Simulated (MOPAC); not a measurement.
# C2HFN2 (SMILES FC1N=C=N1), step by step

Wanted: a geometry optimisation (singlet C2HFN2, PM6-ORG), then a geometry optimisation (singlet C2HFN2, PM6-ORG), then a calculation of the kind “saddle” (singlet C2HFN2, PM6-ORG), then a transition-state search (singlet C2HFN2, PM6-ORG), then the harmonic vibrations (singlet C2HFN2, PM6-ORG), then a reaction path (singlet C2HFN2, PM6-ORG) of C2HFN2. 

The calculation is run with MOPAC 23.2.5.

4 further runs of the same task are left out: 2 that didn't finish, 2 set aside as unsound or not needed.

## Step 1: The system as given

The species is C2HFN2 (6 atoms), meant as a singlet with charge 0. As SMILES, `FC1N=C=N1`. The coordinates come from a GFN2-xTB relaxation. The run starts from this shape.

Bond lengths: F1–C2 1.333 Å, C2–N3 1.417 Å, N3–C4 1.354 Å, C2–N5 1.418 Å, C4–N5 1.354 Å, C2–H6 1.087 Å. Angles: F1–C2–N3 118.1°, F1–C2–N5 118.1°, N3–C2–N5 68.3°, C2–N3–C4 97.2°, N3–C4–N5 72.0°, C2–N5–C4 97.2°, F1–C2–H6 110.2°, N3–C2–H6 118.4°, N5–C2–H6 118.3°. A long bond or contact: N3–N5 1.592 Å.

## Step 2: A structure relaxation at PM6-ORG (run 1)

run.mop

```
CHARGE=0 CYCLES=200 GNORM=0.2 PM6-ORG AUX(PRECISION=6) T=10M THREADS=1
PM6-ORG optimise

F -1.577730 1 0.418600 1 -0.549510 1
C -0.401050 1 0.275490 1 0.061310 1
N 0.125310 1 -1.033350 1 0.199740 1
C 1.435330 1 -0.699350 1 0.122590 1
N 0.751350 1 0.085990 1 -0.742970 1
H -0.333200 1 0.952610 1 0.908840 1
```

On the command line:

```console
$ mopac run.mop
```

run.out:

```text
MOPAC v23.2.5
PM6-ORG CALCULATION RESULTS
[...]
 *  GNORM      - EXIT WHEN GRADIENT NORM DROPS BELOW 0.200
[...]
           Empirical Formula: C2 H N2 F  =     6 atoms
      MOLECULAR POINT GROUP   :   Cs
[...]
 CYCLE:     1 TIME:   0.008 TIME LEFT: 10.00M  GRAD.:   176.146 HEAT:  116.9577
[...]
 CYCLE:    15 TIME:   0.004 TIME LEFT: 10.00M  GRAD.:     0.189 HEAT:  108.0658
[...]
     SCF FIELD WAS ACHIEVED
[...]
          FINAL HEAT OF FORMATION =        108.06580 KCAL/MOL =     452.14729 KJ/MOL
          COSMO AREA              =         95.31 SQUARE ANGSTROMS
          COSMO VOLUME            =         79.59 CUBIC ANGSTROMS
          GRADIENT NORM           =          0.18914          =       0.07722 PER ATOM
          IONIZATION POTENTIAL    =         10.790287 EV
          HOMO LUMO ENERGIES (EV) =        -10.790 -1.669
          NO. OF FILLED LEVELS    =         13
          MOLECULAR WEIGHT        =         72.0417         POINT GROUP:  Cs
[...]
                             CARTESIAN COORDINATES
   1    F       -1.587471409     0.401781185    -0.577463200
   2    C       -0.426492418     0.313490649     0.089647267
   3    N        0.132114371    -1.033640554     0.259678791
   4    C        1.474848469    -0.792802591     0.037880680
   5    N        0.783875440     0.132655534    -0.721115777
   6    H       -0.486114248     1.044175840     0.919889829
           Empirical Formula: C2 H N2 F  =     6 atoms
      MOLECULAR POINT GROUP   :   Cs
[...]
              NET ATOMIC CHARGES AND DIPOLE CONTRIBUTIONS
  ATOM NO.   TYPE          CHARGE      No. of ELECS.   s-Pop       p-Pop
    1          F          -0.191749        7.1917     1.97889     5.21286
    2          C           0.370033        3.6300     1.10184     2.52813
    3          N          -0.300953        5.3010     1.86320     3.43775
    4          C           0.321697        3.6783     1.70910     1.96920
    5          N          -0.300853        5.3009     1.86312     3.43773
    6          H           0.101825        0.8982     0.89817
 DIPOLE           X         Y         Z       TOTAL
 POINT-CHG.     1.421     0.775     1.866     2.471
 HYBRID        -1.662     0.923    -0.007     1.901
 SUM           -0.241     1.698     1.859     2.529
[...]
 * JOB ENDED NORMALLY *
[...]
```

Wall time 0.08 s (1 thread of Intel Xeon Platinum 8259CL at 2.50GHz (Skylake/Cascade Lake), shared host).

Steps, from the record of the run:

```tsv
step	energy from the first frame kept (eV)	largest force (eV/Å)
0	0.0000	4.1097
1	-0.1476	2.4225
2	-0.2660	1.3078
3	-0.2971	1.5959
4	-0.3235	0.9416
5	-0.3559	0.6275
6	-0.3608	0.6083
7	-0.3791	0.3647
8	-0.3829	0.2232
9	-0.3850	0.0865
10	-0.3853	0.0311
11	-0.3855	0.0354
12	-0.3855	0.0217
13	-0.3856	0.0089
14	-0.3856	0.0050
```

After the run. Bond lengths: F1–C2 1.342 Å, C2–N3 1.468 Å, N3–C4 1.382 Å, C2–N5 1.468 Å, C4–N5 1.382 Å, C2–H6 1.108 Å. Angles: F1–C2–N3 116.6°, F1–C2–N5 116.5°, N3–C2–N5 68.7°, C2–N3–C4 101.0°, N3–C4–N5 73.7°, C2–N5–C4 101.0°, F1–C2–H6 106.4°, N3–C2–H6 122.6°, N5–C2–H6 122.7°. A long bond or contact: N3–N5 1.657 Å.

## Step 3: Base: a structure relaxation at PM6-ORG (run 2)

job.mop

```
CYCLES=200 GNORM=0.2 PM6-ORG AUX(PRECISION=9) THREADS=1
C2HFN2, PM6-ORG

F     -1.577730 1     0.418600 1    -0.549510 1
C     -0.401050 1     0.275490 1     0.061310 1
N      0.125310 1    -1.033350 1     0.199740 1
C      1.435330 1    -0.699350 1     0.122590 1
N      0.751350 1     0.085990 1    -0.742970 1
H     -2.238728 1     1.133952 1    -0.140077 1
```

On the command line:

```console
$ mopac job.mop
```

job.out:

```text
MOPAC v23.2.5
PM6-ORG CALCULATION RESULTS
[...]
 *  GNORM      - EXIT WHEN GRADIENT NORM DROPS BELOW 0.200
[...]
           Empirical Formula: C2 H N2 F  =     6 atoms
      MOLECULAR POINT GROUP   :   Cs
[...]
 CYCLE:     1 TIME:   0.008 TIME LEFT:  2.00D  GRAD.:   298.410 HEAT:  186.1573
[...]
 CYCLE:    50 TIME:   0.000 TIME LEFT:  2.00D  GRAD.:     0.193 HEAT:  143.1369
[...]
     SCF FIELD WAS ACHIEVED
[...]
          FINAL HEAT OF FORMATION =        143.13690 KCAL/MOL =     598.88481 KJ/MOL
          COSMO AREA              =        106.07 SQUARE ANGSTROMS
          COSMO VOLUME            =         89.47 CUBIC ANGSTROMS
          GRADIENT NORM           =          0.19306          =       0.07882 PER ATOM
          IONIZATION POTENTIAL    =         10.830085 EV
          HOMO LUMO ENERGIES (EV) =        -10.830 -1.404
          NO. OF FILLED LEVELS    =         13
          MOLECULAR WEIGHT        =         72.0417         POINT GROUP:  Cs
[...]
                             CARTESIAN COORDINATES
   1    F       -2.178352995     0.561823732    -0.837957429
   2    C       -0.082938719     0.297026859     0.341681713
   3    N        0.276532337    -1.061484602     0.318480257
   4    C        1.639822656    -0.902765129     0.012322062
   5    N        0.906185948     0.105054335    -0.637990460
   6    H       -2.576075331     1.173802877    -0.308960856
           Empirical Formula: C2 H N2 F  =     6 atoms
      MOLECULAR POINT GROUP   :   Cs
[...]
              NET ATOMIC CHARGES AND DIPOLE CONTRIBUTIONS
  ATOM NO.   TYPE          CHARGE      No. of ELECS.   s-Pop       p-Pop
    1          F          -0.258250        7.2582     1.96855     5.28970
    2          C           0.339279        3.6607     1.73856     1.92216
    3          N          -0.348596        5.3486     1.85877     3.48983
    4          C           0.350350        3.6497     1.74476     1.90489
    5          N          -0.347755        5.3478     1.85864     3.48912
    6          H           0.264972        0.7350     0.73503
 DIPOLE           X         Y         Z       TOTAL
 POINT-CHG.     0.071     1.364     1.756     2.225
 HYBRID        -0.383    -0.206    -0.499     0.662
 SUM           -0.312     1.158     1.257     1.738
[...]
 * JOB ENDED NORMALLY *
[...]
```

Wall time 0.2 s (1 thread of Intel Xeon Platinum 8259CL at 2.50GHz (Skylake/Cascade Lake), shared host).

The path in brief:

```tsv
step	energy from the first frame kept (eV)	largest force (eV/Å)
0	0.0000	9.4885
2	-1.3554	3.3575
4	-1.5878	2.6337
6	-1.7037	1.3845
8	-1.7459	0.9758
10	-1.7989	0.4249
12	-1.8350	0.3099
14	-1.8420	0.1233
16	-1.8453	0.1391
18	-1.8505	0.8296
20	-1.8582	0.1375
22	-1.8615	0.2189
24	-1.8635	0.1726
26	-1.8640	0.0142
28	-1.8642	0.0134
30	-1.8643	0.0287
32	-1.8647	0.0473
34	-1.8651	0.0845
36	-1.8652	0.0338
38	-1.8653	0.0625
40	-1.8653	0.0102
42	-1.8654	0.0072
44	-1.8654	0.0113
46	-1.8654	0.0188
48	-1.8654	0.1062
49	-1.8655	0.0054
```

After the run. Bond lengths: C2–N3 1.405 Å, N3–C4 1.406 Å, C2–N5 1.405 Å, C4–N5 1.406 Å, F1–H6 0.901 Å. Angles: C2–N3–C4 98.2°, N3–C2–N5 71.1°, N3–C4–N5 71.1°, C2–N5–C4 98.2°. A long bond or contact: N3–N5 1.635 Å.

## Step 4: A calculation of the kind “saddle” at PM6-ORG (run 3)

c2hfn2.mop

```
PM6-ORG SADDLE XYZ BAR=0.05 THREADS=1 AUX(PRECISION=6)
job C2HFN2
FC1N=C=N1
F     -1.587471     0.401781    -0.577463
C     -0.426492     0.313491     0.089647
N      0.132114    -1.033641     0.259679
C      1.474848    -0.792803     0.037881
N      0.783875     0.132656    -0.721116
H     -0.486114     1.044176     0.919890

F     -2.178353     0.561824    -0.837957
C     -0.082939     0.297027     0.341682
N      0.276532    -1.061485     0.318480
C      1.639823    -0.902765     0.012322
N      0.906186     0.105054    -0.637990
H     -2.576075     1.173803    -0.308961
```

On the command line:

```console
$ mopac c2hfn2.mop
```

c2hfn2.out:

```text
MOPAC v23.2.5
PM6-ORG CALCULATION RESULTS
[...]
           Empirical Formula: C2 H N2 F  =     6 atoms
      MOLECULAR POINT GROUP   :   Cs
[...]
 GRADIENT NORM       0.185859
[...]
 GRADIENT NORM      20.374921
[...]
 GRADIENT NORM      25.945895
[...]
     SCF FIELD WAS ACHIEVED
[...]
          FINAL HEAT OF FORMATION =        163.38365 KCAL/MOL =     683.59720 KJ/MOL
          COSMO AREA              =         97.27 SQUARE ANGSTROMS
          COSMO VOLUME            =         81.57 CUBIC ANGSTROMS
          GRADIENT NORM           =          3.97910          =       1.62446 PER ATOM
          IONIZATION POTENTIAL    =         10.962670 EV
          HOMO LUMO ENERGIES (EV) =        -10.963 -1.632
          NO. OF FILLED LEVELS    =         13
          MOLECULAR WEIGHT        =         72.0417         POINT GROUP:  Cs
[...]
                             CARTESIAN COORDINATES
   1    F       -1.905357271     0.367565657    -0.889596801
   2    C       -0.564536924     0.310531626    -0.000335059
   3    N       -0.019918220    -0.974306178     0.214572337
   4    C        1.336059890    -0.629835246     0.145448954
   5    N        0.639311315     0.208458316    -0.729760741
   6    H       -1.713258926     0.974788394     0.000258325
           Empirical Formula: C2 H N2 F  =     6 atoms
      MOLECULAR POINT GROUP   :   Cs
[...]
              NET ATOMIC CHARGES AND DIPOLE CONTRIBUTIONS
  ATOM NO.   TYPE          CHARGE      No. of ELECS.   s-Pop       p-Pop
    1          F          -0.319607        7.3196     1.98349     5.33612
    2          C           0.192986        3.8070     1.48207     2.32495
    3          N          -0.297850        5.2979     1.85788     3.43997
    4          C           0.352053        3.6479     1.73373     1.91422
    5          N          -0.297898        5.2979     1.85671     3.44119
    6          H           0.370317        0.6297     0.62968
 DIPOLE           X         Y         Z       TOTAL
 POINT-CHG.     0.727     1.488     2.349     2.874
 HYBRID        -1.107    -0.083    -0.879     1.416
 SUM           -0.380     1.405     1.470     2.068
[...]
 * JOB ENDED NORMALLY *
[...]
```

Run time: 0.67 s. Hardware: 1 thread of Intel Xeon Platinum 8259CL at 2.50GHz (Skylake/Cascade Lake), shared host.

## Step 5: Base: a transition-state search at PM6-ORG (run 4)

input.mop

```
ts cycles=150 gnorm=0.1 pm6-org threads=1 aux(precision=6)
C2HFN2 charge 0

F     -1.905357 1     0.367566 1    -0.889597 1
C     -0.564537 1     0.310532 1    -0.000335 1
N     -0.019918 1    -0.974306 1     0.214572 1
C      1.336060 1    -0.629835 1     0.145449 1
N      0.639311 1     0.208458 1    -0.729761 1
H     -1.713259 1     0.974788 1     0.000258 1
```

On the command line:

```console
$ mopac input.mop
```

input.out:

```text
MOPAC v23.2.5
PM6-ORG CALCULATION RESULTS
[...]
 *  GNORM      - EXIT WHEN GRADIENT NORM DROPS BELOW 0.100
[...]
           Empirical Formula: C2 H N2 F  =     6 atoms
      MOLECULAR POINT GROUP   :   Cs
[...]
 CYCLE:     1 TIME:   0.031 TIME LEFT:  2.00D  GRAD.:    23.901 HEAT:  163.5067
[...]
 CYCLE:     4 TIME:   0.004 TIME LEFT:  2.00D  GRAD.:     0.056 HEAT:  163.9967
[...]
     SCF FIELD WAS ACHIEVED
[...]
          FINAL HEAT OF FORMATION =        163.99666 KCAL/MOL =     686.16203 KJ/MOL
          COSMO AREA              =         97.14 SQUARE ANGSTROMS
          COSMO VOLUME            =         81.50 CUBIC ANGSTROMS
          GRADIENT NORM           =          0.05631          =       0.02299 PER ATOM
          IONIZATION POTENTIAL    =         10.984030 EV
          HOMO LUMO ENERGIES (EV) =        -10.984 -1.667
          NO. OF FILLED LEVELS    =         13
          MOLECULAR WEIGHT        =         72.0417         POINT GROUP:  Cs
[...]
                             CARTESIAN COORDINATES
   1    F       -1.898587535     0.359787880    -0.888884364
   2    C       -0.573853876     0.315006206    -0.010251830
   3    N       -0.024893881    -0.970399052     0.212089198
   4    C        1.331244321    -0.630419249     0.148276438
   5    N        0.639775056     0.211007149    -0.730689454
   6    H       -1.677043163     0.971061638     0.034353842
           Empirical Formula: C2 H N2 F  =     6 atoms
      MOLECULAR POINT GROUP   :   Cs
[...]
              NET ATOMIC CHARGES AND DIPOLE CONTRIBUTIONS
  ATOM NO.   TYPE          CHARGE      No. of ELECS.   s-Pop       p-Pop
    1          F          -0.334076        7.3341     1.98503     5.34904
    2          C           0.198648        3.8014     1.42793     2.37342
    3          N          -0.291839        5.2918     1.85795     3.43389
    4          C           0.355388        3.6446     1.73376     1.91085
    5          N          -0.291770        5.2918     1.85791     3.43386
    6          H           0.363650        0.6364     0.63635
 DIPOLE           X         Y         Z       TOTAL
 POINT-CHG.     0.980     1.408     2.456     2.996
 HYBRID        -1.234     0.007    -0.861     1.505
 SUM           -0.254     1.415     1.595     2.147
[...]
 * JOB ENDED NORMALLY *
[...]
```

Wall time 0.08 s (1 thread of Intel Xeon Platinum 8259CL at 2.50GHz (Skylake/Cascade Lake), shared host).

Steps, from the record of the run:

```tsv
step	energy from the first frame kept (eV)	largest force (eV/Å)
0	0.0000	0.6871
1	0.0209	0.1399
2	0.0212	0.0139
3	0.0212	0.0014
```

After the run. Bond lengths: F1–C2 1.590 Å, C2–N3 1.415 Å, N3–C4 1.400 Å, C2–N5 1.415 Å, C4–N5 1.400 Å. Angles: F1–C2–N3 115.8°, F1–C2–N5 115.8°, N3–C2–N5 71.4°, C2–N3–C4 98.5°, N3–C4–N5 72.3°, C2–N5–C4 98.5°. A long bond or contact: C2–H6 1.284 Å.

## Step 6: Base: vibrational wavenumbers at PM6-ORG (run 5)

c2hfn2.mop

```
CHARGE=0 THERMO SINGLET FORCE PM6-ORG THREADS=1 AUX(PRECISION=6)
C2HFN2 frequencies

F     -1.898588 1     0.359788 1    -0.888884 1
C     -0.573854 1     0.315006 1    -0.010252 1
N     -0.024894 1    -0.970399 1     0.212089 1
C      1.331244 1    -0.630419 1     0.148276 1
N      0.639775 1     0.211007 1    -0.730689 1
H     -1.677043 1     0.971062 1     0.034354 1
```

On the command line:

```console
$ mopac c2hfn2.mop
```

c2hfn2.out:

```text
MOPAC v23.2.5
PM6-ORG CALCULATION RESULTS
[...]
           Empirical Formula: C2 H N2 F  =     6 atoms
      MOLECULAR POINT GROUP   :   Cs
[...]
 DIPOLE           X         Y         Z       TOTAL
 POINT-CHG.     2.134    -1.602    -1.362     2.996
 HYBRID        -1.504     0.038     0.032     1.505
 SUM            0.630    -1.563    -1.330     2.147
          GRADIENT NORM =   0.11104
[...]
         ENERGY IS NOT MEANINGFULL. ZERO POINT ENERGY PRINTED
[...]
 FREQUENCY         -1707.81         C 2 -- H 6         -57.7% (-97.0%)     35.1%
[...]
 FREQUENCY           266.62         C 2 -- N 5         +15.5% (134.5%)      7.3%
[...]
 FREQUENCY          1021.31         C 2 -- N 5         +19.1% ( 68.7%)     39.9%
[...]
 FREQUENCY          1399.39         C 2 -- N 3         +16.8% ( 65.0%)     68.9%
[...]
 FREQUENCY          1581.59         C 4 -- N 5         +17.3% ( 61.9%)     97.3%
[...]
 FREQUENCY          2519.44         C 2 -- H 6         +50.5% ( 97.7%)     79.1%
[...]
   TEMP. (K)   PARTITION FUNCTION   H.O.F.    ENTHALPY  HEAT CAPACITY ENTROPY
                                   KCAL/MOL   CAL/MOLE    CAL/K/MOL  CAL/K/MOL
 298.00  VIB.     0.2541D+01                  1086.2073     8.8604     5.4981
         ROT.     0.4613D+05                   888.2803     2.9808    24.3217
         INT.     0.1172D+06                  1974.4876    11.8413    29.8198
         TRA.     0.5912D+27                  1480.4672     4.9680    38.7383
         TOT.                      163.997    3454.9548    16.8093    68.5581
 200.00  VIB.     0.1473D+01                   379.8470     5.4278     2.6694
         ROT.     0.2536D+05                   596.1613     2.9808    23.1330
[...]
           FORCE CONSTANT IN CARTESIAN COORDINATES (Millidynes/A)
    ATOM   CHEMICAL       X               Y               Z
   NUMBER   SYMBOL  FORCE CONSTANT  FORCE CONSTANT  FORCE CONSTANT
      1       F        2.133924        0.353510        0.323515
      2       C        2.666502        6.098161        5.221127
      3       N        3.629460        6.319036        3.592260
      4       C        8.858572        1.938374        2.064688
      5       N        3.630238        2.945899        6.964618
      6       H       -1.252107        2.008621        1.526177
[...]
 * JOB ENDED NORMALLY *
[...]
```

Run time: 0.12 s. Hardware: 1 thread of Intel Xeon Platinum 8259CL at 2.50GHz (Skylake/Cascade Lake), shared host.

## Step 7: Base: a reaction path at PM6-ORG (path step 0.2 angstrom) (run 6)

calc.mop

```
pm6-org cycles=60 irc=1* x-priority=0.2 threads=1 aux(precision=6)


F     -1.898588 +1     0.359788 +1    -0.888884 +1
C     -0.573854 +1     0.315006 +1    -0.010252 +1
N     -0.024894 +1    -0.970399 +1     0.212089 +1
C      1.331244 +1    -0.630419 +1     0.148276 +1
N      0.639775 +1     0.211007 +1    -0.730689 +1
H     -1.677043 +1     0.971062 +1     0.034354 +1
```

On the command line:

```console
$ mopac calc.mop
```

calc.out:

```text
MOPAC v23.2.5
PM6-ORG CALCULATION RESULTS
[...]
          CARTESIAN COORDINATES
    NO.       ATOM           X           Y           Z
     1         F         -1.8986      0.3598     -0.8889
     2         C         -0.5739      0.3150     -0.0103
     3         N         -0.0249     -0.9704      0.2121
     4         C          1.3312     -0.6304      0.1483
     5         N          0.6398      0.2110     -0.7307
     6         H         -1.6770      0.9711      0.0344
           Empirical Formula: C2 H N2 F  =     6 atoms
      MOLECULAR POINT GROUP   :   Cs
[...]
 DIPOLE           X         Y         Z       TOTAL
 POINT-CHG.     2.134    -1.602    -1.362     2.996
 HYBRID        -1.504     0.038     0.032     1.505
 SUM            0.630    -1.563    -1.330     2.147
          GRADIENT NORM =   0.13810
[...]
     POINT   POTENTIAL  +  ENERGY LOST   =   TOTAL      ERROR    REF%   MOVEMENT
       1     163.99666      0.00000        163.99666   0.00000     1   %  0.0000
[...]
     POINT   POTENTIAL  +  ENERGY LOST   =   TOTAL      ERROR    REF%   MOVEMENT
       1     163.99661      0.00000        163.99661   0.00000     1   %  0.0000
[...]
 * JOB ENDED NORMALLY *
[...]
```

It took 5.7 s on 1 thread of Intel Xeon Platinum 8259CL at 2.50GHz (Skylake/Cascade Lake), shared host.

Step by step:

```tsv
step	energy from the first frame kept (eV)
0	0.0000
1	0.0903
2	0.3251
3	0.6975
4	1.1720
5	1.6837
6	2.2121
7	2.4149
8	2.2853
9	2.0387
10	1.8414
11	1.7409
12	1.6829
13	1.6513
14	1.6239
15	1.5965
16	1.5696
17	1.5460
18	1.5282
19	1.5171
20	1.5116
```

## Step 8: What came out

| quantity | value |
| --- | --- |
| run 1, PM6-ORG: dipole moment | 2.53 D |
| run 1, PM6-ORG: HOMO energy | -10.79 eV |
| run 1, PM6-ORG: LUMO energy | -1.67 eV |
| run 1, PM6-ORG: HOMO–LUMO gap | 9.12 eV |
| run 1, PM6-ORG: heat of formation | 108.1 kcal/mol |
| base, run 2: dipole moment | 1.74 D |
| base, run 2: HOMO energy | -10.83 eV |
| base, run 2: LUMO energy | -1.40 eV |
| base, run 2: HOMO–LUMO gap | 9.43 eV |
| base, run 2: heat of formation | 143.1 kcal/mol |
| run 3, PM6-ORG: dipole moment | 2.07 D |
| run 3, PM6-ORG: HOMO energy | -10.96 eV |
| run 3, PM6-ORG: LUMO energy | -1.63 eV |
| run 3, PM6-ORG: HOMO–LUMO gap | 9.33 eV |
| run 3, PM6-ORG: heat of formation | 163.4 kcal/mol |
| base, run 4: dipole moment | 2.15 D |
| base, run 4: HOMO energy | -10.98 eV |
| base, run 4: LUMO energy | -1.67 eV |
| base, run 4: HOMO–LUMO gap | 9.32 eV |
| base, run 4: heat of formation | 164.0 kcal/mol |
| base, run 5: heat of formation | 164.0 kcal/mol |
| base, run 5: lowest harmonic wavenumber | 1708i cm⁻¹ (imaginary) |
| base, run 5: highest harmonic wavenumber | 2519 cm⁻¹ |
| base, run 6: heat of formation | 164.0 kcal/mol |

In words: The optimisation (run 1, PM6-ORG) took 14 steps and changed the energy by -0.386 eV. The optimisation (base, run 2) took 49 steps and changed the energy by -1.866 eV. Bonds broke or formed on the way. 1 mode is imaginary (lowest 1708i cm⁻¹): a first-order saddle point.
